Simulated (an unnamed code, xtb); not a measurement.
Breaking the S1–H2 bond in SH (multiplicity 2 held). Energies count from the point at 1.347 Å.


```csv
level,energy at R = 5.389 Å (kcal/mol),cost
GFN2-xTB,100.01,-
RO-HF/cc-pV(T+d)Z,199.17,-
U-HF/cc-pV(T+d)Z,60.80,-
RO-PBE/cc-pV(T+d)Z,128.96,-
U-PBE/cc-pV(T+d)Z,87.87,×1
RO-r2SCAN/cc-pV(T+d)Z,138.64,-
U-r2SCAN/cc-pV(T+d)Z,88.62,×1
RO-B3LYP/cc-pV(T+d)Z,141.84,-
U-B3LYP/cc-pV(T+d)Z,88.05,×0.8
RO-wB97X-V/cc-pV(T+d)Z,181.53,-
RO-MP2/cc-pV(T+d)Z,82.92,-
U-MP2/cc-pV(T+d)Z,82.56,-
RO-SCS-MP2/cc-pV(T+d)Z,60.17,-
U-SCS-MP2/cc-pV(T+d)Z,84.42,-
U-CCSD/cc-pV(T+d)Z,83.61,-
U-CCSD(T)/cc-pV(T+d)Z,84.55,×0.9
"CASSCF(7,5)/cc-pV(T+d)Z",72.63,-
"SC-NEVPT2 on CASSCF(7,5)/cc-pV(T+d)Z",82.36,-
"FIC-MRCISD on CASSCF(7,5)/cc-pV(T+d)Z",83.53,-
"FIC-MRCISD+Q on CASSCF(7,5)/cc-pV(T+d)Z",84.50,-
```

The rows run from 60.17 (RO-SCS-MP2/cc-pV(T+d)Z) to 199.17 kcal/mol (RO-HF/cc-pV(T+d)Z). In cc-pV(T+d)Z the value moves U-HF 60.80, U-MP2 82.56, U-CCSD 83.61, U-CCSD(T) 84.55, a shift of 23.75 from U-HF to U-CCSD(T). The 4 RO-functionals in cc-pV(T+d)Z without D3 or D4 span 52.57, from RO-PBE to RO-wB97X-V.

Restricted levels (R-, RO-) in cc, def2 and unpolarised 6-31G sets keep to the state of the molecule at rest. Unrestricted levels (U-) break spin symmetry where that is lower. Active spaces are followed from rest. Levels need not reach the same state.

Correlated levels freeze the cores.

Doubts at one or more of the structures used: a restricted determinant that unrestricted orbitals would lower (RO-HF/cc-pV(T+d)Z, RO-PBE/cc-pV(T+d)Z, RO-r2SCAN/cc-pV(T+d)Z, RO-B3LYP/cc-pV(T+d)Z, RO-wB97X-V/cc-pV(T+d)Z, RO-MP2/cc-pV(T+d)Z, RO-SCS-MP2/cc-pV(T+d)Z); a spin-contaminated determinant (U-HF/cc-pV(T+d)Z, U-PBE/cc-pV(T+d)Z, U-r2SCAN/cc-pV(T+d)Z, U-B3LYP/cc-pV(T+d)Z, U-MP2/cc-pV(T+d)Z, U-SCS-MP2/cc-pV(T+d)Z, U-CCSD/cc-pV(T+d)Z, U-CCSD(T)/cc-pV(T+d)Z).

Run with the unnamed code with Gaussian orbitals; xtb for the GFN methods.  The GFN methods have no spin term and hold the electronic entropy of 300 K.

Costs are rough ratios of core time to U-PBE/cc-pV(T+d)Z (about 11 s over the structures, on one shared machine); a dash marks a level with no comparable run of its own.
